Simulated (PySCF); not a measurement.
Stick spectrum of a doublet radical in fast tumbling, microwave frequency 9.387 GHz, simulated to first order from computed parameters.

```
field (mT)  relative intensity
    325.39                   1
    325.44                   2
    325.50                   1
    327.65                   1
    327.71                   2
    327.76                   1
    329.55                   4
    329.60                   8
    329.66                   4
    331.81                   4
    331.87                   8
    331.92                   4
    333.71                   6
    333.76                  12
    333.82                   6
    335.98                   6
    336.03                  12
    336.09                   6
    337.87                   4
    337.93                   8
    337.98                   4
    340.14                   4
    340.19                   8
    340.25                   4
    342.03                   1
    342.09                   2
    342.14                   1
    344.30                   1
    344.36                   2
    344.41                   1
```

Problem. What is g?

Solution. The pattern is symmetric about 334.90 mT, so g = hν/(μB·B0) = 9387/(13.99624 × 334.90) = 2.0026, a shift of +0.3 × 10⁻³ from the free-electron value.

Problem. Which couplings and how many nuclei make this pattern?

Solution. The first two lines at either end are about 0.05 mT apart, which is the smallest coupling, and their intensity ratio 1:2 counts the nuclei that share it. In full: a 1:4:6:4:1 quintet of 4.16 mT (117 MHz), from 4 nuclei of spin 1/2; a 1:1 doublet of 2.27 mT (64 MHz), from 1 nucleus of spin 1/2; a 1:2:1 triplet of 0.05 mT (2 MHz), from 2 nuclei of spin 1/2. Check: Σ 2nI·a is the distance from the first to the last line, 19.02 mT.

Problem. The radical has the formula C5H7. Propose a structure, and say which nuclei carry the couplings.

Solution. The pattern alone needn't single out one isomer; the structure behind this simulation is `[CH]1CC=CC1` [radical], numbered [CH:1]1[CH2:2][CH:3]=[CH:4][CH2:5]1 (hydrogens: H6 on C1; H7, H8 on C2; H9 on C3; H10 on C4; H11, H12 on C5). 4.16 mT: 1H at H7/H8/H11/H12 (β, 2 bonds from C1; computed sign +); 2.27 mT: 1H at H6 (α, 1 bond from C1; computed sign −); 0.05 mT: 1H at H9/H10 (γ, 3 bonds from C1; computed sign −). The Mulliken spin populations are largest on C1 (+1.03), C5 (-0.09) and C2 (-0.09). C1 is the only atom above +0.15. The positive populations add up to 1.22 and the negative ones to -0.22, together 2S = 1. The angles at C1 add up to 360.0°, so it is planar; its axial dipolar tensor and the negative coupling of its proton fit spin in a p orbital normal to that plane.

Theory: PySCF, UKS B3LYP, pcH-1 on C H, non-relativistic, mean-field spin-orbit, GIAO. Geometry: GFN2-xTB; no solvent, vibrations or thermal averaging. Couplings are sensitive to structure, and on GFN2-xTB geometries they can be far from those on DFT ones. Stability of the SCF solution: not tested.

First-order positions only. To second order lines move to lower field by a²/(2B0)·[J(J+1) − M²], with J the total spin of the equivalent nuclei and M its projection: up to 0.16 mT for the 4.16 mT coupling at this field, and inner lines split by J.

Rare isotopes and splittings under 0.04 mT were left out of the simulation.

Run time: the PySCF run behind this (12 atoms in its input) took 19 s of wall time on one thread of Arm Neoverse V2, with a peak memory of 0.7 GiB. The host was shared with other jobs, which can slow a run.
